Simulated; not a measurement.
Input file for the program: R-B3LYP/def2-TZVPPD on H2S (SMILES S) with ghost functions, monomers drawn apart or pushed together. Files ending in .json are basis or fitting sets from the Basis Set Exchange.

Input:
```yaml
crystal:
  periodic: [false, false, false]
  atoms:
    - {symbol: S, position_ang: [0.15622602, -0.37545103, -0.31384901]}
    - {symbol: H, position_ang: [0.27778211, -1.63364362, 0.13843912]}
    - {symbol: H, position_ang: [-1.17203866, -0.37163864, -0.11926021]}
basis:
  gaussian:
    orbitals: def2-TZVPPD.json
    ghost_atoms:
      - {symbol: Ge, position_ang: [-0.06220209, 0.42973272, 5.02398762]}
      - {symbol: H, position_ang: [-0.19000304, 0.58019582, 6.55035479]}
      - {symbol: H, position_ang: [-1.06916144, -0.62704020, 4.54449342]}
      - {symbol: H, position_ang: [1.36225541, -0.02150382, 4.67630563]}
      - {symbol: H, position_ang: [-0.36719463, 1.77507853, 4.35326017]}
hamiltonian:
  xc: {name: B3LYP}
scf: {lower_state_search: off}
```

Program output:

```
WARN dft: RAYON_NUM_THREADS=2 ignored (pool sized by the plan → 2); use --threads N
Functional definition: B3LYP
these checks for a lower state are left out or cut short: stability, starts, cluster_reference, orbital_swaps, neighbouring_geometries, increment
integrals: 0.11 GiB planned
1038 factors; their error is unknown
mean field: 0.84 GiB planned
mean field evaluation 1: about -10868.4321 eV, gradient 1.4e1 eV
mean field evaluation 2: about -10868.5321 eV, gradient 1.4e1 eV
mean field evaluation 4: about -10868.9712 eV, gradient 4.5e-1 eV
mean field evaluation 8: about -10868.9899 eV, gradient 1.9e-3 eV
mean field -10868.98994609 eV, -399.4280132529 hartree, gradient 5.9e-6 eV, S^2 0.000000; 0 other end points of the search recorded, 0 dependent functions left out
reference -10868.99017837 eV, -399.4280217891 hartree; 9, 9 occupied and 198, 198 virtual orbitals, 1038 factors
Total energy: -10868.99017837 eV, -399.4280217891 hartree
Checks for a lower state left out: stability, starts, cluster_reference, orbital_swaps, neighbouring_geometries, increment
```

Self-consistency was reached.

Cost: very roughly 3 core-seconds.
